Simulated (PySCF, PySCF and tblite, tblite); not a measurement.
# C₃H₇NO: conformers and averaged spectra

Which conformers does C₃H₇NO (`CCC(N)=O`) populate, and what do their averaged NMR parameters look like?

Computed with tblite 0.8.0 (tight binding) and PySCF 2.14.0 (DFT, with response routines of our own); each step states its level. Atoms count from 0 throughout.

## Step 1: The molecule as given

12 atoms, charge 0, multiplicity 1; geometry from: MMFF94s geometry.

Bonds of the start (Å): C0–C1 1.50, C0–H5 1.10, C0–H6 1.10, C0–H7 1.10, C1–C2 1.52, C1–H8 1.10, C1–H9 1.11, C2–N3 1.37, C2–O4 1.22, N3–H10 1.00, N3–H11 1.00.

## Step 2: GFN2-xTB relaxation, conformer 1

Job settings and geometry (Å):

```
{"job": {"xc": "GFN2-xTB", "basis": "xTB", "kind": "relax"}, "charge": 0, "multiplicity": 1}
C     -1.437500     0.195600    -0.251000
C     -0.320700    -0.355000     0.584700
C      0.930600    -0.594400    -0.235400
N      1.629600     0.537800    -0.559000
O      1.276900    -1.698200    -0.619800
H     -1.687300    -0.474800    -1.084100
H     -2.347400     0.328600     0.352500
H     -1.175300     1.176800    -0.671200
H     -0.071600     0.327200     1.412300
H     -0.618000    -1.313500     1.049500
H      1.360700     1.454500    -0.250600
H      2.461100     0.414800    -1.109500
```

Command:

```sh
OMP_NUM_THREADS=1 python ens_run.py task.json out
```

One launch serves the whole session.

The program printed:

```text
step      E/eV     max force
  0    -462.08431    1.197
  1    -462.11263    0.770
  2    -462.11664    0.448
  3    -462.11912    0.162
  4    -462.12034    0.086
  5    -462.12115    0.109
  6    -462.12155    0.077
  7    -462.12199    0.055
  8    -462.12229    0.059
  9    -462.12249    0.045
 10    -462.12265    0.031
 11    -462.12265    0.031
 12    -462.12273    0.026
 13    -462.12286    0.036
 14    -462.12289    0.039
 15    -462.12298    0.044
 16    -462.12308    0.036
 17    -462.12313    0.022
 18    -462.12321    0.026
 19    -462.12330    0.045
 20    -462.12338    0.038
 21    -462.12343    0.021
 22    -462.12346    0.017
 23    -462.12349    0.016
 24    -462.12352    0.015
 25    -462.12353    0.011
 26    -462.12355    0.013
 27    -462.12356    0.014
 28    -462.12357    0.012
 29    -462.12359    0.011
 30    -462.12360    0.012
 31    -462.12361    0.013
 32    -462.12362    0.007
 33    -462.12362    0.005
 34    -462.12363    0.005
 35    -462.12363    0.009
 36    -462.12363    0.010
 37    -462.12364    0.006
 38    -462.12364    0.004
```

The energy fell by 0.039 eV, and the atoms moved 0.03 Å (root mean square).

GFN2-xTB relaxation, conformer 2:

Job settings and geometry (Å):

```
{"job": {"xc": "GFN2-xTB", "basis": "xTB", "kind": "relax"}, "charge": 0, "multiplicity": 1}
C     -1.614100    -0.482300    -0.014100
C     -0.423900     0.403200     0.264700
C      0.897500    -0.299400    -0.033800
N      1.994000     0.471100     0.200700
O      0.990300    -1.437000    -0.465000
H     -2.553800     0.052700     0.220400
H     -1.653600    -0.766600    -1.072400
H     -1.586500    -1.391300     0.589600
H     -0.472200     1.310700    -0.324100
H     -0.419700     0.685300     1.336200
H      1.947900     1.404700     0.566200
H      2.895300     0.048300     0.021200
```

The program printed:

```text
step      E/eV     max force
  0    -462.09021    0.981
  1    -462.10783    1.029
  2    -462.11368    0.262
  3    -462.11519    0.103
  4    -462.11576    0.053
  5    -462.11624    0.100
  6    -462.11656    0.086
  7    -462.11701    0.057
  8    -462.11733    0.050
  9    -462.11753    0.038
 10    -462.11753    0.038
 11    -462.11761    0.033
 12    -462.11782    0.035
 13    -462.11786    0.021
 14    -462.11790    0.017
 15    -462.11793    0.019
 16    -462.11797    0.020
 17    -462.11800    0.016
 18    -462.11803    0.012
 19    -462.11805    0.009
 20    -462.11805    0.008
 21    -462.11806    0.008
 22    -462.11806    0.007
 23    -462.11807    0.005
 24    -462.11807    0.003
```

Gain 0.028 eV; displacement 0.02 Å root mean square.

## Step 3: Shieldings, conformer 1: wB97X-D/pcSseg-1 in chloroform

Job settings and geometry (Å):

```
{"job": {"xc": "wB97X-D", "basis": "pcSseg-1", "solvent": "chloroform", "kind": "nmr", "pop": true}, "charge": 0, "multiplicity": 1}
C     -1.437282     0.205925    -0.257186
C     -0.308350    -0.355458     0.607140
C      0.928239    -0.604429    -0.239141
N      1.622277     0.518956    -0.543494
O      1.268965    -1.696291    -0.630566
H     -1.662302    -0.481879    -1.068637
H     -2.336119     0.341807     0.339863
H     -1.160653     1.166236    -0.687843
H     -0.069660     0.339070     1.414767
H     -0.617689    -1.306558     1.040367
H      1.337105     1.427635    -0.227233
H      2.436667     0.444298    -1.129698
```

The program printed:

```text
coarse grid: 9752 points
cycle   1  E = -248.2531228237  dE =  7.886e-01  |g| = 8.477e-01  |ddm| = 2.877e+00
cycle   2  E = -248.1435792172  dE =  1.095e-01  |g| = 1.200e+00  |ddm| = 1.440e+00
cycle   3  E = -248.3909753552  dE = -2.474e-01  |g| = 8.175e-02  |ddm| = 8.621e-01
cycle   4  E = -248.3921601997  dE = -1.185e-03  |g| = 4.028e-02  |ddm| = 6.781e-02
cycle   5  E = -248.3924789088  dE = -3.187e-04  |g| = 7.048e-03  |ddm| = 2.747e-02
cycle   6  E = -248.3924916193  dE = -1.271e-05  |g| = 2.802e-03  |ddm| = 7.854e-03
cycle   7  E = -248.3924939815  dE = -2.362e-06  |g| = 6.337e-04  |ddm| = 3.835e-03
final grid: 93432 points
cycle   8  E = -248.4338021539  dE = -1.250e-04  |g| = 6.807e-03  |ddm| = 3.369e-02
cycle   9  E = -248.4338041409  dE = -1.987e-06  |g| = 6.924e-03  |ddm| = 8.800e-03
cycle  10  E = -248.4338131325  dE = -8.992e-06  |g| = 8.168e-04  |ddm| = 3.871e-03
cycle  11  E = -248.4338132457  dE = -1.132e-07  |g| = 5.748e-04  |ddm| = 8.702e-04
cycle  12  E = -248.4338133103  dE = -6.452e-08  |g| = 9.700e-05  |ddm| = 6.853e-04
cycle  13  E = -248.4338133132  dE = -2.954e-09  |g| = 3.818e-05  |ddm| = 1.289e-04
cycle  14  E = -248.4338133139  dE = -6.881e-10  |g| = 7.136e-06  |ddm| = 9.470e-05
converged SCF energy = -248.4338133139

GIAO shielding tensors (ppm)
atom      isotropic    diamagn.    paramagn.     s11        s22        s33       span
  0 C      171.588     247.116     -75.529    159.886    169.419    185.459     25.574
  1 C      151.901     250.068     -98.167    131.038    145.978    178.688     47.650
  2 C        6.616     246.546    -239.930    -77.733     -1.422     99.003    176.736
  3 N      149.697     324.309    -174.612     50.810    157.093    241.189    190.379
  4 O      -53.096     401.890    -454.986   -315.709   -158.662    315.083    630.791
  5 H       30.427      29.775       0.652     26.487     28.745     36.047      9.560
  6 H       30.448      29.027       1.421     26.411     27.526     37.407     10.996
  7 H       30.594      30.702      -0.108     26.302     29.681     35.799      9.497
  8 H       29.547      31.446      -1.899     26.689     28.432     33.521      6.832
  9 H       29.890      30.748      -0.859     26.251     28.636     34.782      8.531
 10 H       26.499      32.948      -6.450     21.994     26.048     31.453      9.459
 11 H       26.954      30.275      -3.321     22.570     23.251     35.041     12.471
```

Run time: 9.5 s. Hardware: 1 thread of Arm Neoverse V2, shared host; peak memory 0.61 GiB.

In short: HOMO -9.32 eV, LUMO 2.69 eV; dipole 4.78 D.

## Step 4: Single-point energy, conformer 1: CAM-B3LYP/def2-TZVP in chloroform

Changed since step 3:

```diff
@@ -1,2 +1,2 @@
-{"job": {"xc": "wB97X-D", "basis": "pcSseg-1", "solvent": "chloroform", "kind": "nmr", "pop": true}, "charge": 0, "multiplicity": 1}
+{"job": {"xc": "CAM-B3LYP", "basis": "def2-TZVP", "solvent": "chloroform", "kind": "sp"}, "charge": 0, "multiplicity": 1}
 C     -1.437282     0.205925    -0.257186
```

The program printed:

```text
coarse grid: 9752 points
cycle   1  E = -248.3884993941  dE =  7.469e-01  |g| = 8.648e-01  |ddm| = 2.456e+00
cycle   2  E = -248.2091096068  dE =  1.794e-01  |g| = 1.357e+00  |ddm| = 2.827e+00
cycle   3  E = -248.5275177849  dE = -3.184e-01  |g| = 1.114e-01  |ddm| = 2.068e+00
cycle   4  E = -248.5296509904  dE = -2.133e-03  |g| = 5.033e-02  |ddm| = 8.469e-02
cycle   5  E = -248.5301366292  dE = -4.856e-04  |g| = 8.416e-03  |ddm| = 3.697e-02
cycle   6  E = -248.5301523738  dE = -1.574e-05  |g| = 3.480e-03  |ddm| = 7.569e-03
cycle   7  E = -248.5301555728  dE = -3.199e-06  |g| = 7.111e-04  |ddm| = 6.289e-03
final grid: 93432 points
cycle   8  E = -248.5252400414  dE = -3.667e-05  |g| = 4.989e-03  |ddm| = 3.417e-02
cycle   9  E = -248.5252388989  dE =  1.143e-06  |g| = 5.785e-03  |ddm| = 6.562e-03
cycle  10  E = -248.5252452413  dE = -6.342e-06  |g| = 9.889e-04  |ddm| = 3.863e-03
cycle  11  E = -248.5252454028  dE = -1.615e-07  |g| = 2.510e-04  |ddm| = 9.980e-04
cycle  12  E = -248.5252454155  dE = -1.268e-08  |g| = 6.273e-05  |ddm| = 4.460e-04
cycle  13  E = -248.5252454164  dE = -8.895e-10  |g| = 2.232e-05  |ddm| = 9.026e-05
converged SCF energy = -248.5252454164
```

Wall time 8.4 s (1 thread of Arm Neoverse V2, shared host); peak memory 0.78 GiB.

In short: HOMO -8.88 eV, LUMO 1.75 eV; dipole 4.86 D.

## Step 5: Shieldings, conformer 2: wB97X-D/pcSseg-1 in chloroform

Job settings and geometry (Å):

```
{"job": {"xc": "wB97X-D", "basis": "pcSseg-1", "solvent": "chloroform", "kind": "nmr", "pop": false}, "charge": 0, "multiplicity": 1}
C     -1.623183    -0.479512    -0.014423
C     -0.419351     0.405665     0.276450
C      0.887567    -0.305537    -0.038607
N      1.986531     0.454369     0.202185
O      0.969509    -1.433388    -0.462507
H     -2.547576     0.043771     0.217655
H     -1.631354    -0.765998    -1.062568
H     -1.571062    -1.387707     0.579899
H     -0.465689     1.318842    -0.322194
H     -0.406518     0.694771     1.330328
H      1.925881     1.390529     0.558773
H      2.896445     0.063510     0.024476
```

The program printed:

```text
coarse grid: 9752 points
cycle   1  E = -248.2556331698  dE =  7.905e-01  |g| = 8.462e-01  |ddm| = 2.901e+00
cycle   2  E = -248.1471641098  dE =  1.085e-01  |g| = 1.196e+00  |ddm| = 1.495e+00
cycle   3  E = -248.3935717583  dE = -2.464e-01  |g| = 8.275e-02  |ddm| = 9.061e-01
cycle   4  E = -248.3947830729  dE = -1.211e-03  |g| = 3.963e-02  |ddm| = 6.708e-02
cycle   5  E = -248.3950900073  dE = -3.069e-04  |g| = 6.989e-03  |ddm| = 2.689e-02
cycle   6  E = -248.3951023684  dE = -1.236e-05  |g| = 2.693e-03  |ddm| = 7.678e-03
cycle   7  E = -248.3951045893  dE = -2.221e-06  |g| = 6.135e-04  |ddm| = 3.694e-03
final grid: 93432 points
cycle   8  E = -248.4353498081  dE = -1.237e-04  |g| = 6.278e-03  |ddm| = 3.226e-02
cycle   9  E = -248.4353502618  dE = -4.537e-07  |g| = 7.048e-03  |ddm| = 8.140e-03
cycle  10  E = -248.4353592283  dE = -8.966e-06  |g| = 8.096e-04  |ddm| = 4.111e-03
cycle  11  E = -248.4353593483  dE = -1.201e-07  |g| = 5.854e-04  |ddm| = 8.903e-04
cycle  12  E = -248.4353594164  dE = -6.804e-08  |g| = 8.053e-05  |ddm| = 7.026e-04
cycle  13  E = -248.4353594190  dE = -2.609e-09  |g| = 3.929e-05  |ddm| = 1.411e-04
cycle  14  E = -248.4353594196  dE = -6.675e-10  |g| = 7.004e-06  |ddm| = 8.979e-05
converged SCF energy = -248.4353594196

GIAO shielding tensors (ppm)
atom      isotropic    diamagn.    paramagn.     s11        s22        s33       span
  0 C      177.024     245.759     -68.735    171.090    176.407    183.575     12.485
  1 C      157.216     252.706     -95.490    139.407    150.750    181.491     42.085
  2 C        8.493     246.595    -238.102    -75.160      3.670     96.969    172.130
  3 N      148.640     323.420    -174.780     44.747    152.262    248.912    204.166
  4 O      -44.719     404.112    -448.831   -333.400   -154.606    353.849    687.249
  5 H       30.915      28.720       2.195     26.310     28.491     37.945     11.635
  6 H       30.669      29.960       0.708     26.585     28.595     36.827     10.242
  7 H       30.661      29.790       0.871     26.570     28.604     36.809     10.239
  8 H       29.569      31.835      -2.266     24.938     29.767     34.002      9.064
  9 H       29.569      31.541      -1.971     24.943     29.753     34.012      9.068
 10 H       26.493      32.026      -5.533     22.080     25.725     31.674      9.594
 11 H       26.874      30.014      -3.141     22.318     22.896     35.406     13.088
```

Run time: 8 s. Hardware: 1 thread of Arm Neoverse V2, shared host; peak memory 0.65 GiB.

This run: HOMO -9.44 eV, LUMO 2.79 eV; dipole 4.65 D.

## Step 6: Single-point energy, conformer 2: CAM-B3LYP/def2-TZVP in chloroform

Changed since step 5:

```diff
@@ -1,2 +1,2 @@
-{"job": {"xc": "wB97X-D", "basis": "pcSseg-1", "solvent": "chloroform", "kind": "nmr", "pop": false}, "charge": 0, "multiplicity": 1}
+{"job": {"xc": "CAM-B3LYP", "basis": "def2-TZVP", "solvent": "chloroform", "kind": "sp"}, "charge": 0, "multiplicity": 1}
 C     -1.623183    -0.479512    -0.014423
```

The program printed:

```text
coarse grid: 9752 points
cycle   1  E = -248.3891955163  dE =  7.511e-01  |g| = 8.652e-01  |ddm| = 2.457e+00
cycle   2  E = -248.2098321782  dE =  1.794e-01  |g| = 1.356e+00  |ddm| = 3.019e+00
cycle   3  E = -248.5288912351  dE = -3.191e-01  |g| = 1.126e-01  |ddm| = 2.247e+00
cycle   4  E = -248.5310671954  dE = -2.176e-03  |g| = 4.992e-02  |ddm| = 8.241e-02
cycle   5  E = -248.5315387369  dE = -4.715e-04  |g| = 8.605e-03  |ddm| = 3.653e-02
cycle   6  E = -248.5315551391  dE = -1.640e-05  |g| = 3.417e-03  |ddm| = 7.612e-03
cycle   7  E = -248.5315582869  dE = -3.148e-06  |g| = 7.005e-04  |ddm| = 6.440e-03
final grid: 93432 points
cycle   8  E = -248.5262727612  dE = -3.776e-05  |g| = 4.795e-03  |ddm| = 3.182e-02
cycle   9  E = -248.5262718501  dE =  9.111e-07  |g| = 5.511e-03  |ddm| = 6.033e-03
cycle  10  E = -248.5262775221  dE = -5.672e-06  |g| = 9.437e-04  |ddm| = 3.855e-03
cycle  11  E = -248.5262776701  dE = -1.480e-07  |g| = 2.586e-04  |ddm| = 1.029e-03
cycle  12  E = -248.5262776835  dE = -1.344e-08  |g| = 5.981e-05  |ddm| = 4.517e-04
cycle  13  E = -248.5262776843  dE = -7.948e-10  |g| = 2.044e-05  |ddm| = 7.996e-05
converged SCF energy = -248.5262776843
```

Run time: 8.2 s. Hardware: 1 thread of Arm Neoverse V2, shared host; peak memory 0.78 GiB.

This run: HOMO -8.98 eV, LUMO 1.96 eV; dipole 4.72 D.

## Step 7: Excited states, conformer 1: wB97X-D/def2-SVPD in chloroform

Job settings and geometry (Å):

```
{"job": {"xc": "wB97X-D", "basis": "def2-SVPD", "nstates": 6, "ntriplets": 0, "solvent": "chloroform", "kind": "uv"}, "charge": 0, "multiplicity": 1}
C     -1.437282     0.205925    -0.257186
C     -0.308350    -0.355458     0.607140
C      0.928239    -0.604429    -0.239141
N      1.622277     0.518956    -0.543494
O      1.268965    -1.696291    -0.630566
H     -1.662302    -0.481879    -1.068637
H     -2.336119     0.341807     0.339863
H     -1.160653     1.166236    -0.687843
H     -0.069660     0.339070     1.414767
H     -0.617689    -1.306558     1.040367
H      1.337105     1.427635    -0.227233
H      2.436667     0.444298    -1.129698
```

The program printed:

```text
coarse grid: 9752 points
cycle   1  E = -248.1217216521  dE =  7.399e-01  |g| = 8.095e-01  |ddm| = 4.199e+00
cycle   2  E = -248.0083913100  dE =  1.133e-01  |g| = 1.172e+00  |ddm| = 1.824e+00
cycle   3  E = -248.2550901651  dE = -2.467e-01  |g| = 7.633e-02  |ddm| = 1.070e+00
cycle   4  E = -248.2561653681  dE = -1.075e-03  |g| = 3.908e-02  |ddm| = 1.328e-01
cycle   5  E = -248.2564880494  dE = -3.227e-04  |g| = 6.650e-03  |ddm| = 5.625e-02
cycle   6  E = -248.2565006580  dE = -1.261e-05  |g| = 2.802e-03  |ddm| = 1.633e-02
cycle   7  E = -248.2565032404  dE = -2.582e-06  |g| = 6.164e-04  |ddm| = 6.002e-03
final grid: 93432 points
cycle   8  E = -248.2970078771  dE = -7.245e-05  |g| = 6.892e-03  |ddm| = 1.043e-01
cycle   9  E = -248.2970103082  dE = -2.431e-06  |g| = 6.678e-03  |ddm| = 2.005e-02
cycle  10  E = -248.2970191508  dE = -8.843e-06  |g| = 6.522e-04  |ddm| = 7.002e-03
cycle  11  E = -248.2970192546  dE = -1.038e-07  |g| = 5.345e-04  |ddm| = 1.752e-03
cycle  12  E = -248.2970193193  dE = -6.464e-08  |g| = 1.063e-04  |ddm| = 9.452e-04
cycle  13  E = -248.2970193234  dE = -4.099e-09  |g| = 4.426e-05  |ddm| = 2.301e-04
cycle  14  E = -248.2970193244  dE = -1.038e-09  |g| = 6.568e-06  |ddm| = 1.380e-04
cycle  15  E = -248.2970193244  dE = -3.013e-11  |g| = 2.180e-06  |ddm| = 2.345e-05
converged SCF energy = -248.2970193244

Static polarisability (au): isotropic 59.421, principal 50.148 62.700 65.414

Singlet excitations
state   eV       nm        f      main configurations
  1   5.9342    208.9   0.00128   H->L 0.55, H->L+1 0.38
  2   7.5191    164.9   0.13271   H-1->L 0.51, H-1->L+1 0.15, H->L+1 0.14
  3   7.6592    161.9   0.13966   H->L+1 0.38, H->L 0.23, H-1->L 0.22
  4   7.7844    159.3   0.04340   H-1->L+1 0.77, H-1->L 0.10
  5   8.7567    141.6   0.01017   H->L+2 0.55, H->L+3 0.13, H->L+4 0.10
  6   8.9477    138.6   0.01184   H->L+4 0.72, H->L+7 0.10
```

Wall time 14 s (1 thread of Arm Neoverse V2, shared host); peak memory 0.74 GiB.

This run: HOMO -9.45 eV, LUMO 2.27 eV; dipole 4.99 D; S1 5.93 eV.

## Step 8: Excited states, conformer 2: wB97X-D/def2-SVPD in chloroform

Job settings and geometry (Å):

```
{"job": {"xc": "wB97X-D", "basis": "def2-SVPD", "nstates": 6, "ntriplets": 0, "solvent": "chloroform", "kind": "uv"}, "charge": 0, "multiplicity": 1}
C     -1.623183    -0.479512    -0.014423
C     -0.419351     0.405665     0.276450
C      0.887567    -0.305537    -0.038607
N      1.986531     0.454369     0.202185
O      0.969509    -1.433388    -0.462507
H     -2.547576     0.043771     0.217655
H     -1.631354    -0.765998    -1.062568
H     -1.571062    -1.387707     0.579899
H     -0.465689     1.318842    -0.322194
H     -0.406518     0.694771     1.330328
H      1.925881     1.390529     0.558773
H      2.896445     0.063510     0.024476
```

The program printed:

```text
coarse grid: 9752 points
cycle   1  E = -248.1236136626  dE =  7.423e-01  |g| = 8.091e-01  |ddm| = 4.356e+00
cycle   2  E = -248.0125568620  dE =  1.111e-01  |g| = 1.165e+00  |ddm| = 2.011e+00
cycle   3  E = -248.2572346104  dE = -2.447e-01  |g| = 7.749e-02  |ddm| = 1.200e+00
cycle   4  E = -248.2583456727  dE = -1.111e-03  |g| = 3.839e-02  |ddm| = 1.336e-01
cycle   5  E = -248.2586566963  dE = -3.110e-04  |g| = 6.709e-03  |ddm| = 5.819e-02
cycle   6  E = -248.2586694752  dE = -1.278e-05  |g| = 2.750e-03  |ddm| = 1.677e-02
cycle   7  E = -248.2586720693  dE = -2.594e-06  |g| = 6.264e-04  |ddm| = 6.317e-03
final grid: 93432 points
cycle   8  E = -248.2980919899  dE = -6.665e-05  |g| = 6.194e-03  |ddm| = 1.072e-01
cycle   9  E = -248.2980932290  dE = -1.239e-06  |g| = 6.358e-03  |ddm| = 1.720e-02
cycle  10  E = -248.2981011128  dE = -7.884e-06  |g| = 7.221e-04  |ddm| = 6.591e-03
cycle  11  E = -248.2981012278  dE = -1.150e-07  |g| = 5.557e-04  |ddm| = 1.713e-03
cycle  12  E = -248.2981012967  dE = -6.892e-08  |g| = 8.779e-05  |ddm| = 1.049e-03
cycle  13  E = -248.2981013002  dE = -3.459e-09  |g| = 4.077e-05  |ddm| = 2.155e-04
cycle  14  E = -248.2981013011  dE = -8.942e-10  |g| = 6.235e-06  |ddm| = 1.332e-04
converged SCF energy = -248.2981013011

Static polarisability (au): isotropic 59.351, principal 47.522 61.909 68.621

Singlet excitations
state   eV       nm        f      main configurations
  1   6.0191    206.0   0.00026   H->L+1 0.95
  2   7.5066    165.2   0.16776   H-1->L+1 0.81, H->L 0.11
  3   7.6753    161.5   0.11967   H->L 0.77, H-1->L+1 0.13
  4   7.7085    160.8   0.01304   H-1->L 0.76, H-1->L+2 0.17
  5   8.7319    142.0   0.01371   H->L+2 0.81
  6   8.8071    140.8   0.01093   H-1->L+2 0.60, H-1->L+4 0.20, H-1->L 0.13
```

Run time: 13 s. Hardware: 1 thread of Arm Neoverse V2, shared host; peak memory 0.75 GiB.

This run: HOMO -9.54 eV, LUMO 2.42 eV; dipole 4.81 D; S1 6.02 eV.

(Part 1 of 2 ends here.)
